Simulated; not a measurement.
**Relaxing K2Pd**

All numbers below come from DFT PBE, scalar-relativistic, plane waves, PAW. Cutoff 420 eV, Γ-centred k mesh, Gaussian smearing, no spin polarisation in the final step.

K2Pd was placed on the sites of a reported TbCd2 cell (P6/mmm, No. 191), with Pd in place of Tb, K in place of Cd, at a guessed volume.

```xyz
3
Lattice="5.7095 0.0000 0.0000 -2.8547 4.9446 0.0000 0.0000 0.0000 4.0158" Properties=species:S:1:pos:R:3 pbc="T T T"
K     0.0000    3.2964    2.0079
K     2.8547    1.6482    2.0079
Pd    0.0000    0.0000    0.0000
```

Cell and atoms relax at zero pressure; the relaxation can't lower the symmetry of the start.

The zero of energy is the elements' standard structures at the same level; no fitted shifts are applied.

(1) Describe the relaxed structure.

(2) What are its volume, energy, density and gap?

## Answers

(1) It keeps P6/mmm (No. 191). Conventional cell: a = 5.604 Å, c = 3.423 Å. Around K lie 5 K at 3.24–3.42 Å and 6 Pd at 3.66 Å; around Pd lie 2 Pd at 3.42 Å and 12 K at 3.66 Å.

```
K Pd
1.0
     5.60353    0.00000    0.00000
    -2.80177    4.85280    0.00000
     0.00000    0.00000    3.42301
K Pd
2 1
Direct
  0.33333 0.66667 0.50000
  0.66667 0.33333 0.50000
  0.00000 0.00000 0.00000
```

(2) The volume per atom is 31.03 Å³. The density is 3.29 g/cm³ and the energy over the elements is 0.22 eV/atom. The gap on the 12×12×14 mesh is 0 eV (a metal).

The final run used a 12×12×14 mesh on its 3-atom cell and 0.10 eV smearing. For metals, differences of a few meV/atom aren't resolved. A structure relaxed within its symmetry needn't be a true minimum.

Cost: 3 runs of about 3.6 core-minutes in all, on Arm Neoverse V1 (shared hosts).